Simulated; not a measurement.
H6OSi2, SMILES `O[SiH2][SiH3]`. Charge 0, multiplicity 1.

Cartesian coordinates in Å:
```
O 1.872 0.036 -0.885
Si 0.911 0.101 0.459
Si -1.375 0.075 -0.072
H 1.772 -0.719 -1.466
H 1.195 -1.036 1.383
H 1.275 1.366 1.144
H -2.188 0.081 1.175
H -1.708 -1.158 -0.841
H -1.754 1.253 -0.898
```

Q: List the harmonic frequencies (cm⁻¹, unscaled) at PBE0-D4/def2-TZVP. (An estimate is asked.)

A: the program gave: 101, 155, 209, 349, 409, 507, 600, 726, 827, 834, 898, 909, 934, 938, 952, 2182, 2205, 2215, 2224, 2237, 3925.

Q: Is this a minimum?

A: Yes, all 21 modes are real.

Q: Give the ideal-gas thermochemistry at 298.15 K and 1 bar (rigid rotor, harmonic oscillator; point group C1, symmetry number 1).

A: Zero-point energy 145.6 kJ/mol; H(298) − E = 164.5 kJ/mol; entropy 321.2 J/(mol·K), of which translation 163.2, rotation 105.4, vibration 52.6; G(298) − E = 68.8 kJ/mol.

Q: And at 400, 500, 600, 800 and 1000 K?

A: 
| T (K) | H − E (kJ/mol) | S (J/mol/K) | G − E (kJ/mol) |
| --- | --- | --- | --- |
| 400 | 175.4 | 352.4 | 34.4 |
| 500 | 187.7 | 379.8 | -2.2 |
| 600 | 201.2 | 404.4 | -41.4 |
| 800 | 231.0 | 447.1 | -126.7 |
| 1000 | 263.6 | 483.4 | -219.9 |

Q: Rotational constants (cm⁻¹)?

A: 0.5195, 0.1096, 0.09712.

Wall times of runs on this molecule (9 atoms): PBE0-D4/def2-TZVP relaxation, 21 s; PBE0-D4/def2-TZVP vibrational analysis, 80 s. They ran on 2 threads of AMD EPYC 7R13. The hosts were shared with other jobs. The program was a development build.
